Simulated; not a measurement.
Lattice constants (Å) in related cells

A. C (diamond, Fd-3m)
B. BN (zinc blende, F-43m)

Plane-wave PAW calculations with the program, its PAW set soft_1. Each column's cells are at rest at that level. No structure search was made; lower ones may exist. Distinct lengths of the conventional cell; for sheets those of the run's cell.

| system | PBE | r2SCAN (own geometry) |
|---|---|---|
| A | 3.572 | 3.560 |
| B | 3.624 | 3.609 |

With PBE the first length of B exceeds that of A by 0.052 Å. With r2SCAN (own geometry) the first length of B exceeds that of A by 0.049 Å.
